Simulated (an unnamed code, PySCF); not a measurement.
Cohesive energy (eV/atom) of solids drawn from the class of oxides, at two levels: PBE (unnamed code, PySCF; the runs differ in potentials, basis or settings), and HSE06 (unnamed code, PAW).

```csv
solid,PBE,HSE06,shift (eV/atom)
"SiO2 (P4₁2₁2, No. 92)",6.38,6.27,-0.11
cuprite Ag2O,2.82,2.56,-0.26
rock-salt MgO,4.97,4.92,-0.05
α-quartz (SiO2),6.38,6.27,-0.11
corundum Ga2O3 (metastable phase),4.72,4.62,-0.10
corundum (α-Al2O3),6.23,6.16,-0.07
rutile SnO2,4.75,4.55,-0.20
rock-salt CdO,2.94,2.83,-0.11
rock-salt BaO,5.02,4.80,-0.22
rock-salt SrO,5.09,4.91,-0.18
```

The shifts run from -0.26 eV/atom to -0.05 eV/atom, with a median of -0.11 eV/atom. For rock-salt MgO the PBE value is PySCF's and the HSE06 value the unnamed code's. The former is uncertain by at least 0.04 eV, about as much as the shift itself, so that this row's shift can't be put down to the functional alone.

Over all 10 rows HSE06 is the larger in 0.

Database compounds that came out metallic weren't drawn.

The unnamed code's runs of these crystals have no spin polarisation.

Spin–orbit coupling is left out, also for the solids with elements from indium on (rutile SnO2, rock-salt BaO); its size isn't shown.

Free atoms are spin-polarised, in the lowest state found; at levels without +SOC their spin–orbit coupling is left out. The solid named is at each level's own relaxed cell; a reference phase can be a single point on another level's cell. The unnamed code's density-functional and Hartree–Fock values are scalar-relativistic unless marked +SOC, with PAW data made under PBE.
